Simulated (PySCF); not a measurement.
Two probes of the same atoms: core binding energy and nuclear shielding

Butadiene monoxide, C₄H₆O.
Structure used (PBE0-D3(BJ)/def2-SVP), in Å, numbered top down from 1:
```
atom  x, y, z in Å
C1    -1.9295    0.2617    0.0351
C2    -0.7848   -0.3653   -0.2393
C3     0.4977   -0.0662    0.4250
C4     1.7757   -0.1521   -0.2972
O5     1.3882   -1.1540    0.6054
H6    -1.9809    1.0411    0.8019
H7    -2.8543    0.0210   -0.4939
H8    -0.7464   -1.1540   -0.9996
H9     0.4410    0.6265    1.2764
H10    2.6120    0.4868    0.0163
H11    1.7757   -0.4335   -1.3588
```

Binding energies: delta-SCF UKS SCAN, pcX-2 on the ionised atom, pcseg-1 elsewhere, spin-free X2C (PySCF 2.14.0). Shieldings: GIAO B3LYP/pcSseg-2, non-relativistic, same geometry.

| atom | isotropic shielding (ppm) |
| --- | --- |
| C1 | 52.7 |
| C2 | 25.1 |
| C3 | 123.4 |
| C4 | 128.9 |

**Question.** What are the C 1s binding energies of these atoms?

**Answer.** 
```
atom                 environment  C 1s (eV)  isotropic shielding (ppm)
  C1        terminal =CH2 carbon     290.38                       52.7
  C2            alkene CH carbon     290.86                       25.1
  C4  sp3 carbon bound to oxygen     292.19                      128.9
  C3  sp3 carbon bound to oxygen     292.40                      123.4
```

**Question.** Among the listed atoms, is the one with the highest binding energy also the least shielded?

**Answer.** No. The highest binding energy is at C3 (292.40 eV, shielding 123.4 ppm), the lowest shielding at C2 (25.1 ppm, 290.86 eV).

By binding energy: C1 < C2 < C4 < C3. By shielding: C2 < C1 < C3 < C4.

One conformer (not necessarily the lowest) at the PBE0-D3(BJ)/def2-SVP geometry, without solvent, vibrations or thermal averaging.

Cost: of two timed runs behind this (inputs of 11 atoms), the shorter took 23 s of wall time and the longer 29 s, on one thread (processor not recorded). For example: B3LYP/pcSseg-2 NMR shielding, 23 s.
